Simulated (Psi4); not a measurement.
# [NO2]− (nitrite): a chain of runs

We compute a geometry optimisation (M06-2X/3-21G), then vibrational wavenumbers, then a single-point energy (FNO-CCSD(T)/cc-pVTZ) of [NO2]− (nitrite). 

Program for the calculation: Psi4 1.11.

**1. The structure to begin with**

[NO2]− has 3 atoms, charge -1, and is taken as a singlet. As SMILES, `O=N[O-]`. All atoms were displaced at random from a relaxed shape. The run starts from this shape.

Bond lengths: O1–N2 1.194 Å, N2–O3 1.279 Å. Angles: O1–N2–O3 116.6°.

**2. A geometry optimisation at M06-2X/3-21G (density fitting) (run 1)**

Contents of no2.py:

```python
import psi4

psi4.set_memory('1600 MB')
psi4.set_num_threads(1)
psi4.set_output_file('run.log', False)

m = psi4.geometry("""
-1 1
O      0.74003943     1.89758739     0.32209815
N      0.69015255    -0.35768547     0.31252669
O     -1.27279669    -1.39203651    -0.64656601
units au
symmetry c1
""")

psi4.set_options(dict(basis='3-21G', geom_maxiter=60))

e, wfn = psi4.optimize('m06-2x', return_wfn=True)
print('E =', round(e, 9))
print(m.to_string(dtype='xyz', units='Angstrom'))
for k, v in sorted(psi4.core.scalar_variables().items()):
    print(f'{k:45s} {v:18.10f}')
```

Started as:

```console
$ python no2.py
```

run.log:

```text
-----------------------------------------

    			 OPTKING 3.0: for geometry optimizations

    			        with contributions from

    			-----------------------------------------

		 -- Optimization Parameters --
	GEOM_MAXITER                   =              60
	ALG_GEOM_MAXITER               =              50
	PRINT                          =               1
	OPT_TYPE                       =             MIN
	STEP_TYPE                      =             RFO
	PROGRAM                        =            PSI4
	STEEPEST_DESCENT_TYPE          =         OVERLAP
	CONJUGATE_GRADIENT_TYPE        =        FLETCHER
	OPT_COORDINATES                =        INTERNAL
	RFO_FOLLOW_ROOT                =           False
	RFO_ROOT                       =               0
	ACCEPT_SYMMETRY_BREAKING       =           False
	DYNAMIC_LVL                    =               0
	DYNAMIC_LVL_MAX                =               0
	IRC_STEP_SIZE                  =             0.2
	IRC_DIRECTION                  =         FORWARD
	IRC_POINTS                     =              20
	IRC_MODE                       =          NORMAL
	IRC_CONVERGENCE                =            -0.7
	INTRAFRAG_STEP_LIMIT           =             0.5
	INTRAFRAG_STEP_LIMIT_MIN       =           0.001
	INTRAFRAG_STEP_LIMIT_MAX       =             1.0
	INTERFRAG_STEP_LIMIT           =             0.5
	INTERFRAG_STEP_LIMIT_MIN       =           0.001
	INTERFRAG_STEP_LIMIT_MAX       =             1.0
	ENSURE_BT_CONVERGENCE          =           False
	SIMPLE_STEP_SCALING            =           False
	CONSECUTIVE_BACKSTEPS          =               0
	RFO_NORMALIZATION_MAX          =             100
	RSRFO_ALPHA_MAX                =     100000000.0
	PRINT_TRAJECTORY_XYZ_FILE      =           False
	WRITE_TRAJECTORY               =           False
	FROZEN_DISTANCE                =
	FROZEN_BEND                    =
gradient() will perform analytic gradient computation.

   => Loading Basis Set <=

    Name: 3-21G
    Role: ORBITAL
    Keyword: BASIS

         ---------------------------------------------------------
                                   SCF
                              RKS Reference
                        1 Threads,   1525 MiB Core
         ---------------------------------------------------------

  ==> Geometry <==

    Molecular point group: c1
    Full point group: Cs

    Geometry (in Bohr), charge = -1, multiplicity = 1:

       Center              X                  Y                   Z               Mass
    ------------   -----------------  -----------------  -----------------  -----------------
         O            0.791728184582     1.830706370719    -0.000000000000    15.994914619570
         N            0.742741301153    -0.424606528182     0.000000000000    14.003074004430
         O           -1.441976194876    -1.458975931494     0.000000000000    15.994914619570

  Running in c1 symmetry.

  Rotational constants: A =      4.11278  B =      0.47570  C =      0.42638 [cm^-1]
  Rotational constants: A = 123298.11935  B =  14261.04859  C =  12782.57566 [MHz]
  Nuclear repulsion =   64.086713801889630

  Charge       = -1
  Multiplicity = 1
  Electrons    = 24
  Nalpha       = 12
  Nbeta        = 12

  ==> Algorithm <==

  SCF Algorithm Type is DF.
  DIIS enabled.
  MOM disabled.
  Fractional occupation disabled.
  Guess Type is SAD.
  Energy threshold   = 1.00e-08
  Density threshold  = 1.00e-08
  Integral threshold = 1.00e-12

  ==> Primary Basis <==

  Basis Set: 3-21G
    Blend: 3-21G
    Number of shells: 15
    Number of basis functions: 27
    Number of Cartesian functions: 27
    Spherical Harmonics?: false
    Max angular momentum: 1

  ==> DFT Potential <==

   => LibXC <=

    Version 7.1.2

   => Composite Functional: M06-2X <=

    Deriv               =              1
    GGA                 =           TRUE
    Meta                =           TRUE

    Exchange Hybrid     =           TRUE
    MP2 Hybrid          =          FALSE

   => Exchange Functionals <=

    1.0000   XC_HYB_MGGA_X_M06_2X

   => Exact (HF) Exchange <=

    0.5400               HF

   => Correlation Functionals <=

    1.0000   XC_MGGA_C_M06_2X

   => LibXC Density Thresholds  <==

    XC_MGGA_C_M06_2X:  1.00E-12
    XC_HYB_MGGA_X_M06_2X:  1.00E-15

   => Molecular Quadrature <=

    Radial Scheme          =       TREUTLER
    Pruning Scheme         =           NONE
    Nuclear Scheme         =       TREUTLER

    Blocking Scheme        =         OCTREE
    BS radius alpha        =              1
    Pruning alpha          =              1
    Radial Points          =             75
    Spherical Points       =            302
    Total Points           =          61951
    Total Blocks           =            529
    Max Points             =            255
    Max Functions          =             26
    Weights Tolerance      =       1.00E-15

   => Loading Basis Set <=

    Name: (3-21G AUX)
    Role: JKFIT
    Keyword: DF_BASIS_SCF
 [-0.05351921  0.13157367  0.00000000]
 [ 0.06024388  0.03222660 -0.00000000]]
	   1.080317   0.000000   0.000000
	   0.000000   0.733381   0.000000
	   0.000000   0.000000   0.250000

	         Geometry (au)                                       Gradient (au)
   0.7917281846   1.8307063707  -0.0000000000		  -0.0070648165  -0.1636055395   0.0000000000
   0.7427413012  -0.4246065282   0.0000000000		  -0.0535192053   0.1315736749   0.0000000000
  -1.4419761949  -1.4589759315   0.0000000000		   0.0602438847   0.0322266046  -0.0000000000

[... 21 lines left out ...]
	                                 ==> Convergence Check <==
[... 24 lines left out ...]
	Current energy:      -203.8424933029
[... 34 lines left out ...]
	  Convergence Criteria     1.00e-06 *    3.00e-04 *             o    1.20e-03 *             o
[... 48 lines left out ...]
	   Step    Total Energy     Delta E     Max Force     RMS Force      Max Disp      RMS Disp
[... 45 lines left out ...]
	Measures of convergence in internal coordinates in au.
[... 48 lines left out ...]
	                                 ==> Convergence Check <==
[... 24 lines left out ...]
	Current energy:      -203.8451131931
[... 34 lines left out ...]
	  Convergence Criteria     1.00e-06 *    3.00e-04 *             o    1.20e-03 *             o
[... 48 lines left out ...]
	   Step    Total Energy     Delta E     Max Force     RMS Force      Max Disp      RMS Disp
[... 27 lines left out ...]
	 Step         Total Energy             Delta E       MAX Force       RMS Force        MAX Disp        RMS Disp   ~
[... 80 lines left out ...]
	   Step    Total Energy     Delta E     Max Force     RMS Force      Max Disp      RMS Disp
[... 141 lines left out ...]
   @DF-RKS iter   0:  -203.84518868460225   -2.03845e+02   2.42493e-03
[... 3 lines left out ...]
   @DF-RKS iter   4:  -203.84502942021268   -1.70661e-06   1.14364e-04 ADIIS/DIIS
[... 3 lines left out ...]
   @DF-RKS iter   8:  -203.84503330032206   -1.81018e-10   2.77131e-07 DIIS
[... 3 lines left out ...]
  Energy and wave function converged.
[... 35 lines left out ...]
    One-Electron Energy =                -406.2157325886823287
[... 3 lines left out ...]
    VV10 Nonlocal Energy =                  0.0000000000000000
[... 17 lines left out ...]
 Dipole Z            :          0.0000000           -0.0000000            0.0000000
[... 118 lines left out ...]
	   Step    Total Energy     Delta E     Max Force     RMS Force      Max Disp      RMS Disp
[... 87 lines left out ...]
   @DF-RKS iter   0:  -203.84568229978586   -2.03846e+02   7.80658e-04
[... 3 lines left out ...]
   @DF-RKS iter   4:  -203.84509801765125   -5.02721e-08   6.43922e-06 DIIS
[... 3 lines left out ...]
   @DF-RKS iter   8:  -203.84509803423683   -1.88720e-11   4.64470e-08 DIIS
[... 14 lines left out ...]
  @DF-RKS Final Energy:  -203.84509803423805
[... 6 lines left out ...]
    DFT Exchange-Correlation Energy =     -11.6228031211764229
[... 17 lines left out ...]
 Dipole X            :          0.1398704           -0.0029273            0.1369430
[... 82 lines left out ...]
	                                 ==> Convergence Check <==
[... 75 lines left out ...]
                           Total Energy        Delta E     RMS |[F,P]|
[... 4 lines left out ...]
   @DF-RKS iter   3:  -203.84511316049526   -2.54476e-05   6.41908e-06 DIIS
[... 3 lines left out ...]
   @DF-RKS iter   7:  -203.84511319306469   -2.00544e-10   1.58908e-07 DIIS
[... 9 lines left out ...]
    Final Occupation by Irrep:
[... 11 lines left out ...]
    Two-Electron Energy =                 154.1018283157304722
[... 3 lines left out ...]
    Total Energy =                       -203.8451131930822555
[... 57 lines left out ...]
    Weights Tolerance      =       1.00E-15
[... 48 lines left out ...]
	  Convergence Criteria     1.00e-06 *    3.00e-04 *             o    1.20e-03 *             o
[... 70 lines left out ...]
   @DF-RKS iter   2:  -203.84511320457565    4.32570e-07   4.72395e-05 DIIS
[... 3 lines left out ...]
   @DF-RKS iter   6:  -203.84511381449465   -1.23350e-10   1.67284e-07 DIIS
[... 3 lines left out ...]
  Energy and wave function converged.
[... 1 line left out ...]
  ==> Post-Iterations <==

   Electrons on quadrature grid:
      Ntotal   =   24.0000051232 ; deviation = 5.123e-06

    Orbital Energies [Eh]
    ---------------------

    Doubly Occupied:

       1A    -19.237232     2A    -19.237069     3A    -14.528280
       4A     -0.953162     5A     -0.786115     6A     -0.404439
       7A     -0.225099     8A     -0.218931     9A     -0.217400
      10A     -0.037616    11A     -0.034725    12A      0.006492

    Virtual:

      13A      0.299692    14A      0.594639    15A      0.651395
      16A      1.407891    17A      1.408181    18A      1.422759
      19A      1.781961    20A      1.840345    21A      1.885052
      22A      1.891100    23A      1.930889    24A      2.034873
      25A      2.218995    26A      3.069664    27A      3.125817

    Final Occupation by Irrep:
              A
    DOCC [    12 ]
    NA   [    12 ]
    NB   [    12 ]

  @DF-RKS Final Energy:  -203.84511381450852

   => Energetics <=

    Nuclear Repulsion Energy =             59.9446714687329205
    One-Electron Energy =                -406.2567016817844205
    Two-Electron Energy =                 154.0898195415728367
    DFT Exchange-Correlation Energy =     -11.6229031430298573
    Empirical Dispersion Energy =           0.0000000000000000
    VV10 Nonlocal Energy =                  0.0000000000000000
    Total Energy =                       -203.8451138145085224

Computation Completed

Properties will be evaluated at   0.000000,   0.000000,   0.000000 [a0]

Properties computed using the SCF density matrix

 Multipole Moments:

 ------------------------------------------------------------------------------------
     Multipole            Electronic (a.u.)      Nuclear  (a.u.)        Total (a.u.)
 ------------------------------------------------------------------------------------

 L = 1.  Multiply by 2.5417464519 to convert [e a0] to [Debye]
 Dipole X            :          0.1333464           -0.0029176            0.1304288
 Dipole Y            :         -0.0885487            0.0019428           -0.0866059
 Dipole Z            :          0.0000000           -0.0000000            0.0000000
 Magnitude           :                                                    0.1565639

 ------------------------------------------------------------------------------------

	total time  =          1 seconds =       0.02 minutes

         ------------------------------------------------------------
                                   SCF GRAD
         ------------------------------------------------------------

  ==> Geometry <==

    Molecular point group: c1
    Full point group: Cs

    Geometry (in Bohr), charge = -1, multiplicity = 1:

       Center              X                  Y                   Z               Mass
    ------------   -----------------  -----------------  -----------------  -----------------
         O            0.831165473387     1.983497043988    -0.000000000000    15.994914619570
         N            0.775340686219    -0.516284139814     0.000000000000    14.003074004430
         O           -1.509953279762    -1.531505571130     0.000000000000    15.994914619570

  Nuclear repulsion =   59.944671468732921

   => Molecular Quadrature <=

    Radial Scheme          =       TREUTLER
    Pruning Scheme         =           NONE
    Nuclear Scheme         =       TREUTLER

    Blocking Scheme        =         OCTREE
    BS radius alpha        =              1
    Pruning alpha          =              1
    Radial Points          =             75
    Spherical Points       =            302
    Total Points           =          62018
    Total Blocks           =            527
    Max Points             =            256
    Max Functions          =             26
    Weights Tolerance      =       1.00E-15

  -Total Gradient:
     Atom            X                  Y                   Z
    ------   -----------------  -----------------  -----------------
       1       -0.000113757250    -0.000022287723     0.000000000000
       2       -0.000120152183     0.000164659510     0.000000000000
       3       -0.000098371774     0.000080478921    -0.000000000000

	total time  =          0 seconds =       0.00 minutes

    			-----------------------------------------

    			 OPTKING 3.0: for geometry optimizations

    			        with contributions from

    			-----------------------------------------

	                            ===> Fragment 1 <==

	 Z (Atomic Numbers)          Masses                          Geom
	       8.000000            15.994915          0.83116547  1.98349704 -0.00000000
	       7.000000            14.003074          0.77534069 -0.51628414  0.00000000
	       8.000000            15.994915         -1.50995328 -1.53150557  0.00000000

	 - Coordinate -           - BOHR/RAD -       - ANG/DEG -
	 R(1,2)           =         2.500404           1.323157
	 R(2,3)           =         2.500649           1.323286
	 B(1,2,3)         =         2.011179         115.232067

	        --- Internal Coordinate Step in ANG or DEG, aJ/ANG or AJ/DEG ---
	-------------------------------------------------------------------------------
	           Coordinate      Previous         Force          Change          New
	           ----------      --------        ------          ------        ------
	               R(1,2)       1.32316        0.00080        0.00012       1.32327
	               R(2,3)       1.32329        0.00011       -0.00001       1.32328
	             B(1,2,3)     115.23207        0.00000       -0.00121     115.23086
	-------------------------------------------------------------------------------

	                                 ==> Convergence Check <==

	Measures of convergence in internal coordinates in au.

	Criteria marked as inactive (o), active & met (*), and active & unmet ( ).

	----------------------------------------------------------------------------------------------
	   Step    Total Energy     Delta E     Max Force     RMS Force      Max Disp      RMS Disp
	----------------------------------------------------------------------------------------------
	  Convergence Criteria     1.00e-06 *    3.00e-04 *             o    1.20e-03 *             o
	----------------------------------------------------------------------------------------------
	     7    -203.84511381   -6.21e-07 *    9.67e-05 *    5.64e-05 o    2.19e-04 *    1.28e-04 o  ~
	----------------------------------------------------------------------------------------------

Next Geometry in Ang
	Fragment 1 (Ang)

	    O   0.4398437982   1.0496857263  -0.0000000000
	    N   0.4102902122  -0.2732573983   0.0000000000
	    O  -0.7990404267  -0.8104505422   0.0000000000

    Final optimized geometry and variables:
    Molecular point group: c1
    Full point group: Cs

    Geometry (in Bohr), charge = -1, multiplicity = 1:

    O            0.831165473387     1.983497043988    -0.000000000000
    N            0.775340686219    -0.516284139814     0.000000000000
    O           -1.509953279762    -1.531505571130     0.000000000000

[set-up sections that repeat, and orbital energies of the middle runs, are left out above]
```

Standard output:

```text
Optimizer: Optimization complete!
E = -203.845113815
3
-1 1 NO2
O                     0.439833826812     1.049621433110     0.000000000000
N                     0.410292621652    -0.273205801020     0.000000000000
O                    -0.799032864827    -0.810437846256     0.000000000000

CURRENT ENERGY                                   -203.8451138145
CURRENT REFERENCE ENERGY                         -203.8451138145
DD SOLVATION ENERGY                                 0.0000000000
DFT FUNCTIONAL TOTAL ENERGY                      -203.8451138145
DFT TOTAL ENERGY                                 -203.8451138145
DFT VV10 ENERGY                                     0.0000000000
DFT XC ENERGY                                     -11.6229031430
GRID ELECTRONS ALPHA                               12.0000025616
GRID ELECTRONS BETA                                12.0000025616
GRID ELECTRONS TOTAL                               24.0000051232
NUCLEAR REPULSION ENERGY                           59.9446714687
ONE-ELECTRON ENERGY                              -406.2567016818
OPTIMIZATION ITERATIONS                             7.0000000000
PCM POLARIZATION ENERGY                             0.0000000000
PE ENERGY                                           0.0000000000
SCF ITERATION ENERGY                             -203.8451138145
SCF ITERATIONS                                      9.0000000000
SCF TOTAL ENERGY                                 -203.8451138145
TWO-ELECTRON ENERGY                               154.0898195416
XC GRID RADIAL POINTS                              75.0000000000
XC GRID SPHERICAL POINTS                          302.0000000000
XC GRID TOTAL POINTS                            62018.0000000000
```

It took 8.4 s on 1 thread of AMD EPYC 9R45 (Zen 5), shared host; peak memory 0.34 GiB.

Step by step:

```csv
step,energy from the first frame kept (eV),largest force (eV/Å)
0,0.0000,8.4208
1,-0.4805,2.7555
2,-0.5248,1.0395
3,-0.5496,0.4559
4,-0.5514,0.2039
5,-0.5518,0.0442
6,-0.5518,0.0105
```

After the run. Bond lengths: O1–N2 1.323 Å, N2–O3 1.323 Å. Angles: O1–N2–O3 115.2°.

[end of part 1 of 2]
